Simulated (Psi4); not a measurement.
# B3LYP/6-31G(d) (Cartesian functions) run of CH3NSi (SMILES [H][Si]([H])([H])C#N)

What is the vertical ionisation energy of CH3NSi at B3LYP/6-31G* (Cartesian functions)? 

The calculation is run with Psi4 1.11.

1 further run of the same task is left out (set aside as unsound or not needed).

## 1. The structure to begin with

The species is CH3NSi (6 atoms), meant as a singlet with charge 0. As SMILES, `[H][Si]([H])([H])C#N`. Geometry: relaxed at GFN2-xTB.

Bond lengths: Si1–C2 1.866 Å, C2–N3 1.145 Å, Si1–H4 1.462 Å, Si1–H5 1.461 Å, Si1–H6 1.462 Å. Angles: Si1–C2–N3 179.6°, C2–Si1–H4 106.2°, C2–Si1–H5 106.3°, C2–Si1–H6 106.3°, H4–Si1–H5 112.5°, H4–Si1–H6 112.5°, H5–Si1–H6 112.4°.

## 2. Energy and forces at B3LYP/6-31G(d) (Cartesian functions)

calc.inp reads:

```
memory 1.6 GB

molecule geom {
  0 1
  Si    -0.01116828     0.01003445    -1.14861333
  C      0.01375721    -0.01848152     2.37676524
  N      0.04493769    -0.03987322     4.54063393
  H      2.63618684     0.03110489    -1.93687479
  H     -1.35260927     2.30302813    -1.89719054
  H     -1.33110418    -2.28581272    -1.93470161
  units au
  symmetry c1
}

set {
  reference rks
  puream false
  e_convergence 1e-09
  d_convergence 1e-08
  scf_type pk
  dft_radial_points 99
  dft_spherical_points 590
}

gradient('b3lyp/6-31G*')
```

Launch:

```sh
$ psi4 -i calc.inp -o calc.out -n 1
```

calc.out:

```text
[...]
  Running in c1 symmetry.
[...]
  Nuclear repulsion =   82.887838079692969
[...]
  Multiplicity = 1
[...]
  Nalpha       = 15
  Nbeta        = 15
[...]
    Number of basis functions: 55
[...]
   @RKS iter   1:  -384.01231923154012   -5.36808e-01   8.77203e-03 ADIIS/DIIS
[...]
   @RKS iter  10:  -384.13529629788189   -1.98952e-12   4.14498e-09 DIIS
[...]
    Orbital Energies [Eh]
    ---------------------
    Doubly Occupied:
       1A    -66.171604     2A    -14.342907     3A    -10.213614
       4A     -5.324371     5A     -3.683924     6A     -3.681849
       7A     -3.681844     8A     -0.909590     9A     -0.613616
      10A     -0.459852    11A     -0.399192    12A     -0.399121
      13A     -0.358993    14A     -0.342709    15A     -0.342674
[...]
  @RKS Final Energy:  -384.13529629788189
   => Energetics <=
    Nuclear Repulsion Energy =             82.8878380796929690
    One-Electron Energy =                -692.3892211090731053
    Two-Electron Energy =                 253.0566537362701922
    DFT Exchange-Correlation Energy =     -27.6905670047719177
    Empirical Dispersion Energy =           0.0000000000000000
    VV10 Nonlocal Energy =                  0.0000000000000000
    Total Energy =                       -384.1352962978818937
[...]
 Multipole Moments:
 ------------------------------------------------------------------------------------
     Multipole            Electronic (a.u.)      Nuclear  (a.u.)        Total (a.u.)
 ------------------------------------------------------------------------------------
 L = 1.  Multiply by 2.5417464519 to convert [e a0] to [Debye]
 Dipole X            :          0.0204701           -0.0351824           -0.0147123
 Dipole Y            :         -0.0234922            0.0359941            0.0125019
 Dipole Z            :          2.9101994           -4.3054485           -1.3952491
 Magnitude           :                                                    1.3953827
[...]
  -Total Gradient:
     Atom            X                  Y                   Z
    ------   -----------------  -----------------  -----------------
       1       -0.000210655661     0.000459232903    -0.015158532285
       2        0.000434845119    -0.000376255918     0.047205231141
       3       -0.000471068947     0.000396000392    -0.044711053928
       4       -0.005979113201    -0.000028666706     0.004267978868
       5        0.003282328599    -0.005652216557     0.004226167635
       6        0.002943926399     0.005202033708     0.004170252463
[...]
```

It took 11 s on 1 thread of Intel Xeon Platinum 8488C (Sapphire Rapids), shared host; peak memory 0.69 GiB.

## 3. The doublet cation, same level

ch3nsi.dat reads:

```
memory 1600 MB

molecule {
  1 2
  Si    -0.005910     0.005310    -0.607820
  C      0.007280    -0.009780     1.257730
  N      0.023780    -0.021100     2.402800
  H      1.395010     0.016460    -1.024950
  H     -0.715770     1.218710    -1.003950
  H     -0.704390    -1.209600    -1.023800
  symmetry c1
  no_reorient
  no_com
}

set {
  basis                6-31G*
  reference            uks
  puream               false
  e_convergence        1e-09
  d_convergence        1e-08
  scf_type             pk
  dft_radial_points    99
  dft_spherical_points 590
  maxiter              200
}

e_tot = gradient('b3lyp')
```

Launch:

```sh
$ psi4 -i ch3nsi.dat -o ch3nsi.out -n 1
```

ch3nsi.out:

```text
[...]
  Running in c1 symmetry.
[...]
  Nuclear repulsion =   82.887837989854148
[...]
  Multiplicity = 2
[...]
  Nalpha       = 15
  Nbeta        = 14
[...]
    Number of basis functions: 55
[...]
   @UKS iter   1:  -383.52705372819912   -5.15426e-02   8.79189e-03 DIIS/ADIIS
[...]
   @UKS iter  31:  -383.69005968314542   -1.13687e-11   8.90599e-09 DIIS
[...]
   @S^2 Observed:                7.580090214E-01
[...]
    Orbital Energies [Eh]
    ---------------------
    Alpha Occupied:
       1A    -66.419419     2A    -14.672513     3A    -10.535122
       4A     -5.573000     5A     -3.932742     6A     -3.932012
       7A     -3.928660     8A     -1.246074     9A     -0.874595
      10A     -0.727050    11A     -0.686613    12A     -0.659904
      13A     -0.649260    14A     -0.637327    15A     -0.610696
    Alpha Virtual:
      16A     -0.290893    17A     -0.271397    18A     -0.206673
      19A     -0.140750    20A     -0.130015    21A     -0.127475
      22A     -0.047541    23A     -0.004033    24A      0.004257
      25A      0.017169    26A      0.244958    27A      0.254543
[...]
  @UKS Final Energy:  -383.69005968314542
   => Energetics <=
    Nuclear Repulsion Energy =             82.8878379898541482
    One-Electron Energy =                -684.1838131229843611
    Two-Electron Energy =                 245.0155218422257235
    DFT Exchange-Correlation Energy =     -27.4096063922409208
    Empirical Dispersion Energy =           0.0000000000000000
    VV10 Nonlocal Energy =                  0.0000000000000000
    Total Energy =                       -383.6900596831454209
[...]
 Multipole Moments:
 ------------------------------------------------------------------------------------
     Multipole            Electronic (a.u.)      Nuclear  (a.u.)        Total (a.u.)
 ------------------------------------------------------------------------------------
 L = 1.  Multiply by 2.5417464519 to convert [e a0] to [Debye]
 Dipole X            :         -0.2722012            0.1932245           -0.0789767
 Dipole Y            :          0.0647688           -0.2011991           -0.1364303
 Dipole Z            :        -24.4969670           24.1956754           -0.3012916
 Magnitude           :                                                    0.3400400
[...]
  -Total Gradient:
     Atom            X                  Y                   Z
    ------   -----------------  -----------------  -----------------
       1       -0.013204183085    -0.024072844068    -0.005724528734
       2        0.002173887507     0.000105124051     0.128845102107
       3       -0.001251714654     0.001911718617    -0.128297344108
       4       -0.010046878127     0.007464925415     0.000544975833
       5        0.011374477598    -0.004999019753     0.000348532108
       6        0.010954628958     0.019590203512     0.004283319860
[...]
```

It took 32 s on 1 thread of Intel Xeon Platinum 8488C (Sapphire Rapids), shared host; peak memory 0.7 GiB.

## 4. Outcome

Level: B3LYP/6-31G* (Cartesian functions).

| quantity | value |
| --- | --- |
| singlet CH3NSi: total energy | -384.13530 Eh |
| singlet CH3NSi: dipole moment | 3.55 D |
| singlet CH3NSi: HOMO energy | -9.32 eV |
| singlet CH3NSi: LUMO energy | -0.20 eV |
| singlet CH3NSi: HOMO–LUMO gap | 9.12 eV |
| singlet CH3NSi: largest force on an atom | 2.428 eV/Å |
| doublet cation: total energy | -383.69006 Eh |
| doublet cation: HOMO energy (highest over α and β) | -16.30 eV |
| doublet cation: LUMO energy (lowest over α and β) | -14.81 eV |
| doublet cation: ⟨S²⟩ | 0.758 |
| doublet cation: largest force on an atom | 6.626 eV/Å |
| vertical ionisation energy (to the doublet cation) | 12.116 eV |

In words: The vertical ionisation energy comes to 12.12 eV (279 kcal/mol). The largest force (singlet CH3NSi) is 2.43 eV/Å: the shape isn't a stationary point for this species at this level. The negative HOMO energy of the first species, 9.32 eV, lies 2.79 eV below that difference.
